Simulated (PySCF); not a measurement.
Several molecules and their computed UV-vis stick spectra, shuffled. Method: TDDFT PBE0/def2-SVPD, vertical, gas phase, core orbitals frozen in the response (PySCF 2.14.0, density-fitted response routines). Geometries: PBE0-D3(BJ)/def2-SVP; one conformer of each isolated species. Triplets are in the Tamm–Dancoff approximation.

A. `C[C@@H]1S[C@H]1C`
B. `C=C1[C@@H]([C@H](F)Cl)[C@@H]1F`
C. `Cc1cccc(C=O)c1`
D. `B1C=CC=C1`

Lowest singlet levels (six at most, fewer where fewer were computed) with oscillator strengths:

1. 332 nm (f 0.000); 268 nm (f 0.030); 238 nm (f 0.205); 212 nm (f 0.000); 199 nm (f 0.337); 189 nm (f 0.305)
2. 208 nm (f 0.006); 194 nm (f 0.008); 181 nm (f 0.219); 175 nm (f 0.174); 167 nm (f 0.046); 164 nm (f 0.016)
3. 519 nm (f 0.003); 281 nm (f 0.000); 280 nm (f 0.001); 216 nm (f 0.000); 209 nm (f 0.056); 193 nm (f 0.000); T1 1.36 eV
4. 254 nm (f 0.000); 200 nm (f 0.004); 197 nm (f 0.052); 189 nm (f 0.040); 181 nm (f 0.002); 168 nm (f 0.050); T1 4.44 eV

Task: Match each spectrum to its molecule.

Result: 1 = C, 2 = B, 3 = D, 4 = A.
- A: S1 at 4.88 eV, HOMO→LUMO (98%); Löwdin shares by element: HOMO sulfur 75%, carbon 16% or more; LUMO sulfur 54%, carbon 31% or more (atoms not listed hold the other 15%); HOMO -6.46 and LUMO 0.16 eV; point group C2, 1 of its 6 listed states under f = 0.0005.
- B: S1 at 5.96 eV, HOMO-1→LUMO (76%), HOMO-3→LUMO (9%); Löwdin shares by element: HOMO carbon 74% or more, chlorine 5% (atoms not listed hold the other 21%); LUMO carbon 71% or more (atoms not listed hold the other 29%); HOMO -8.43 and LUMO -1.17 eV.
- C: S1 at 3.74 eV, HOMO-1→LUMO (95%); Löwdin shares by element: HOMO carbon 65% or more (atoms not listed hold the other 35%); LUMO carbon 46% or more, oxygen 20% (atoms not listed hold the other 35%); HOMO -7.44 and LUMO -1.90 eV.
- D: S1 at 2.39 eV, HOMO→LUMO (100%); Löwdin shares by element: HOMO carbon 88%; LUMO carbon 48% or more, boron 29% (atoms not listed hold the other 23%); HOMO -6.68 and LUMO -2.96 eV; point group C2v, 3 of its 6 listed states under f = 0.0005.

Time and hardware: 4 timed runs behind this (TDDFT PBE0/def2-SVPD; inputs of 10 to 17 atoms) needed 16 s to 2.4 min of wall time each, on one thread of Arm Neoverse V1 (where recorded). Some hosts were shared, so the times are rough.
